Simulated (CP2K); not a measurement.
**C3H8O2 (dimethoxymethane): MP2/cc-pVDZ**

What is the energy change on altering one bond length of C3H8O2 (dimethoxymethane) at MP2/cc-pVDZ? 

Program for the calculation: CP2K 2026.2.

**1. The structure to begin with**

The species is C3H8O2 (13 atoms), meant as a singlet with charge 0. SMILES: `COCOC`. Geometry: relaxed at PBE0-D4/def2-TZVP. This is one conformer, not always the lowest.

Bond lengths: C1–O2 1.409 Å, O2–C3 1.392 Å, C3–O4 1.392 Å, O4–C5 1.409 Å, C1–H6 1.090 Å, C1–H7 1.098 Å, C1–H8 1.095 Å, C3–H9 1.098 Å, C3–H10 1.098 Å, C5–H11 1.090 Å, C5–H12 1.098 Å, C5–H13 1.095 Å. Some angles: C1–O2–C3 113.2°, O2–C3–O4 113.9°, C3–O4–C5 113.2°, O2–C1–H6 107.2°, O2–C1–H7 110.9°, O2–C1–H8 111.8°, O2–C3–H9 110.9°, O2–C3–H10 105.4°, O4–C3–H9 105.4°, O4–C3–H10 110.9°.

**2. A single-point energy at MP2/cc-pVDZ**

run.inp reads:

```
&FORCE_EVAL
    METHOD QUICKSTEP
    &DFT
        BASIS_SET_FILE_NAME ./cc_pvdz.basis
        POTENTIAL_FILE_NAME POTENTIAL
        &QS
            METHOD GAPW
            EPS_DEFAULT 1.0E-10
        &END QS
        # real-space grids
        &MGRID
            CUTOFF 280
            REL_CUTOFF 50
            NGRIDS 4
        &END MGRID
        # no periodic images
        &POISSON
            PERIODIC NONE
            POISSON_SOLVER MULTIPOLE
        &END POISSON
        &SCF
            SCF_GUESS ATOMIC
            EPS_SCF 1.0E-07
            MAX_SCF 100
            ADDED_MOS 5
            &DIAGONALIZATION
                ALGORITHM STANDARD
            &END DIAGONALIZATION
            &MIXING
                METHOD DIRECT_P_MIXING
                ALPHA 0.4
            &END MIXING
        &END SCF
        &XC
            &XC_FUNCTIONAL NONE
            &END XC_FUNCTIONAL
            # exact exchange
            &HF
                FRACTION 1
                &SCREENING
                    EPS_SCHWARZ 1.0E-10
                &END SCREENING
                &MEMORY
                    MAX_MEMORY 1050
                &END MEMORY
            &END HF
            # correlation from orbitals
            &WF_CORRELATION
                &MP2
                    METHOD DIRECT_CANONICAL
                &END MP2
                MEMORY 900
            &END WF_CORRELATION
        &END XC
        # extra output
        &PRINT
            &MOMENTS
                PERIODIC F
                REFERENCE COM
                MAX_MOMENT 1
            &END MOMENTS
            &MO ON
                ENERGIES T
                OCCUPATION_NUMBERS T
                NDIGITS 6
                &EACH
                    QS_SCF 0
                &END EACH
                ADD_LAST NUMERIC
            &END MO
            &LOWDIN ON
            &END LOWDIN
            &HIRSHFELD OFF
            &END HIRSHFELD
            &MO_MOLDEN ON
                NDIGITS 8
            &END MO_MOLDEN
        &END PRINT
    &END DFT
    &SUBSYS
        &CELL
            ABC 10.6 10.7 11.5
            PERIODIC NONE
        &END CELL
        &COORD
            UNIT bohr
            C     -1.9358354    -1.4915608     2.5507523
            O      0.4954862    -0.4824471     2.1537209
            C      1.5333238    -1.1618036    -0.1651621
            O      0.2912068    -0.1177299    -2.2347901
            C      0.5601148     2.5259969    -2.3954168
            H     -2.5314771    -0.9172731     4.4363211
            H     -1.9038991    -3.5644014     2.4532425
            H     -3.2947375    -0.7868820     1.1597249
            H      1.4395934    -3.2151800    -0.4431408
            H      3.5077096    -0.5302572    -0.0931635
            H     -0.4047793     3.1318431    -4.1105323
            H      2.5611458     3.0621122    -2.5193829
            H     -0.2789236     3.4820094    -0.7643942
        &END COORD
        &TOPOLOGY
            &CENTER_COORDINATES
            &END CENTER_COORDINATES
        &END TOPOLOGY
        &KIND C
            BASIS_SET cc-pVDZ
            POTENTIAL ALL
            LEBEDEV_GRID 194
            RADIAL_GRID 100
        &END KIND
        &KIND O
            BASIS_SET cc-pVDZ
            POTENTIAL ALL
            LEBEDEV_GRID 194
            RADIAL_GRID 100
        &END KIND
        &KIND H
            BASIS_SET cc-pVDZ
            POTENTIAL ALL
            LEBEDEV_GRID 194
            RADIAL_GRID 100
        &END KIND
    &END SUBSYS
&END FORCE_EVAL
&GLOBAL
    PROJECT run
    RUN_TYPE ENERGY
    PRINT_LEVEL MEDIUM
&END GLOBAL
```

Started as:

```bash
$ OMP_NUM_THREADS=1 cp2k.psmp run.inp > run.out
```

The program printed:

```text
CP2K| version string:                                       CP2K version 2026.2
[...]
 GLOBAL| Method name                                                        CP2K
[...]
 GLOBAL| Run type                                                         ENERGY
[...]
 DFT| Spin restricted Kohn-Sham (RKS) calculation                            RKS
 DFT| Multiplicity                                                             1
[...]
 DFT| Charge                                                                   0
[...]
 QS| Method:                                                                GAPW
[...]
 QS| Density cutoff [a.u.]:                                                140.0
[...]
 QS| Relative density cutoff [a.u.]:                                        25.0
[...]
                             - Atoms:                                         13
[...]
                             - Spherical basis functions:                    110
[...]
 Number of electrons:                                                         42
[...]
     1 P_Mix/Diag. 0.40E+00    7.9     0.78982600      -269.5652604097 -2.70E+02
[...]
    17 DIIS/Diag.  0.24E-07    0.6     0.00000002      -267.9732877830 -3.41E-13
  *** SCF run converged in    17 steps ***
[...]
  Overlap energy of the core charge distribution:               0.00000623820472
  Self energy of the core charge distribution:               -244.44227198384587
  Core Hamiltonian energy:                                    -30.81649838696222
  Hartree energy:                                              82.31252865891440
  Exchange-correlation energy:                                  0.00000000000000
  Hartree-Fock Exchange energy:                               -34.96103440616088
[...]
                     Mulliken Population Analysis
 #  Atom  Element  Kind  Atomic population                           Net charge
       1     C        1          5.835943                              0.164057
       2     O        2          8.485562                             -0.485562
       3     C        1          5.575283                              0.424717
       4     O        2          8.485598                             -0.485598
       5     C        1          5.835831                              0.164169
       6     H        3          0.959954                              0.040046
       7     H        3          0.983933                              0.016067
       8     H        3          0.969732                              0.030268
       9     H        3          0.977108                              0.022892
      10     H        3          0.977186                              0.022814
      11     H        3          0.960121                              0.039879
      12     H        3          0.984071                              0.015929
[...]
  Dipole moment [Debye]
    X= -0.1635717E+00 Y=  0.1211195E+00 Z=  0.1934894E-01  Total=      0.2044505
[...]
 ENERGY| Total FORCE_EVAL ( QS ) energy [hartree]           -268.784225387052686
[...]
```

Run time: 31 s. Hardware: 1 thread of Arm Neoverse V1, shared host; peak memory 0.66 GiB.

**3. The distorted shape at the same level**

calc.inp reads:

```
&FORCE_EVAL
 METHOD QS
 &DFT
  BASIS_SET_FILE_NAME ./cc_pvdz.basis
  POTENTIAL_FILE_NAME POTENTIAL
  &QS
   METHOD GAPW
   EPS_DEFAULT 1.0E-10
  &END QS
  &MGRID
   CUTOFF 280
   REL_CUTOFF 50
   NGRIDS 4
  &END MGRID
  &POISSON
   PERIODIC NONE
   POISSON_SOLVER MULTIPOLE
  &END POISSON
  &SCF
   SCF_GUESS ATOMIC
   EPS_SCF 1.0E-07
   MAX_SCF 150
   ADDED_MOS 3
   &DIAGONALIZATION
    ALGORITHM STANDARD
   &END DIAGONALIZATION
   &MIXING
    METHOD DIRECT_P_MIXING
    ALPHA 0.4
   &END MIXING
  &END SCF
  &XC
   &XC_FUNCTIONAL NONE
   &END XC_FUNCTIONAL
   &HF
    FRACTION 1
    &SCREENING
     EPS_SCHWARZ 1.0E-10
    &END SCREENING
    &MEMORY
     MAX_MEMORY 1050
    &END MEMORY
   &END HF
   &WF_CORRELATION
    &MP2
     METHOD DIRECT_CANONICAL
    &END MP2
    MEMORY 900
   &END WF_CORRELATION
  &END XC
  &PRINT
   &MOMENTS
    PERIODIC F
    REFERENCE COM
    MAX_MOMENT 1
   &END MOMENTS
   &MO ON
    ENERGIES T
    OCCUPATION_NUMBERS T
    NDIGITS 6
    &EACH
     QS_SCF 0
    &END EACH
    ADD_LAST NUMERIC
   &END MO
   &LOWDIN ON
   &END LOWDIN
   &HIRSHFELD OFF
   &END HIRSHFELD
  &END PRINT
 &END DFT
 &SUBSYS
  &CELL
   ABC 11.9 10.7 11.5
   PERIODIC NONE
  &END CELL
  &COORD
   C     -2.278119    -1.190327     1.304081
   O     -0.991519    -0.656327     1.093981
   C     -0.442319    -1.015827    -0.133119
   O     -1.099619    -0.463327    -1.228319
   C     -0.957319     0.935673    -1.313319
   H     -2.593319    -0.886427     2.301881
   H     -2.261219    -2.287227     1.252481
   H     -2.997219    -0.817427     0.567981
   H     -0.491919    -2.102427    -0.280219
   H      1.856200    -0.280600    -0.049300
   H     -1.467919     1.256273    -2.220919
   H      0.101581     1.219373    -1.378919
   H     -1.401319     1.441573    -0.450219
  &END COORD
  &TOPOLOGY
   &CENTER_COORDINATES
   &END CENTER_COORDINATES
  &END TOPOLOGY
  &KIND C
   BASIS_SET cc-pVDZ
   POTENTIAL ALL
   LEBEDEV_GRID 194
   RADIAL_GRID 100
  &END KIND
  &KIND O
   BASIS_SET cc-pVDZ
   POTENTIAL ALL
   LEBEDEV_GRID 194
   RADIAL_GRID 100
  &END KIND
  &KIND H
   BASIS_SET cc-pVDZ
   POTENTIAL ALL
   LEBEDEV_GRID 194
   RADIAL_GRID 100
  &END KIND
 &END SUBSYS
&END FORCE_EVAL
&GLOBAL
 PROJECT_NAME calc
 RUN_TYPE ENERGY
 PRINT_LEVEL MEDIUM
&END GLOBAL
```

Started as:

```bash
$ OMP_NUM_THREADS=1 cp2k.psmp -i calc.inp -o calc.out
```

The program printed (excerpt; [...] marks lines left out):

```text
CP2K| version string:                                       CP2K version 2026.2
[...]
 GLOBAL| Method name                                                        CP2K
[...]
 GLOBAL| Run type                                                         ENERGY
[...]
 DFT| Spin restricted Kohn-Sham (RKS) calculation                            RKS
 DFT| Multiplicity                                                             1
[...]
 DFT| Charge                                                                   0
[...]
 QS| Method:                                                                GAPW
[...]
 QS| Density cutoff [a.u.]:                                                140.0
[...]
 QS| Relative density cutoff [a.u.]:                                        25.0
[...]
                             - Atoms:                                         13
[...]
                             - Spherical basis functions:                    110
[...]
 Number of electrons:                                                         42
[...]
     1 P_Mix/Diag. 0.40E+00    7.8     0.79024791      -269.1192166992 -2.69E+02
[...]
    23 DIIS/Diag.  0.44E-07    0.6     0.00000005      -267.7739391352 -5.68E-14
  *** SCF run converged in    23 steps ***
[...]
  Overlap energy of the core charge distribution:               0.00000551773286
  Self energy of the core charge distribution:               -244.44227198384587
  Core Hamiltonian energy:                                    -31.40184208789413
  Hartree energy:                                              82.84075140931438
  Exchange-correlation energy:                                  0.00000000000000
  Hartree-Fock Exchange energy:                               -34.65812180059554
[...]
                     Mulliken Population Analysis
 #  Atom  Element  Kind  Atomic population                           Net charge
       1     C        1          5.847020                              0.152980
       2     O        2          8.426713                             -0.426713
       3     C        1          5.604898                              0.395102
       4     O        2          8.421164                             -0.421164
[...]
  Dipole moment [Debye]
    X= -0.3497240E+01 Y= -0.3879234E+00 Z= -0.5060914E-01  Total=      3.5190526
[...]
 ENERGY| Total FORCE_EVAL ( QS ) energy [hartree]           -268.616370506631540
[...]
```

Run time: 34 s. Hardware: 1 thread of Arm Neoverse V1, shared host; peak memory 0.7 GiB.

**4. Summary of results**

At MP2/cc-pVDZ:

| quantity | value |
| --- | --- |
| first shape: total energy | -268.78423 Eh |
| first shape: dipole moment (of the density that the program reports) | 0.20 D |
| first shape: HOMO energy (Hartree–Fock orbitals) | -11.87 eV |
| first shape: LUMO energy (Hartree–Fock orbitals) | 5.10 eV |
| first shape: HOMO–LUMO gap (Hartree–Fock orbitals) | 16.97 eV |
| first shape: correlation energy | -810.9 mEh |
| distorted shape: total energy | -268.61637 Eh |
| distorted shape: dipole moment (of the density that the program reports) | 3.52 D |
| distorted shape: HOMO energy (Hartree–Fock orbitals) | -8.54 eV |
| distorted shape: LUMO energy (Hartree–Fock orbitals) | 0.85 eV |
| distorted shape: HOMO–LUMO gap (Hartree–Fock orbitals) | 9.40 eV |
| distorted shape: correlation energy | -842.4 mEh |
| energy change with the C3–H10 bond stretched from 1.098 to 2.415 Å | 4.568 eV |

What this shows: One bond (distorted shape) is far stretched, which a spin-restricted single reference describes badly; perturbation theory on it can break down and give far too much correlation. With the C3–H10 bond stretched from 1.098 to 2.415 Å the energy rises by 4.57 eV (105 kcal/mol). The first shape isn't relaxed at this level, so the change isn't measured from a minimum. A restricted reference can't describe the breaking bond well at this length.
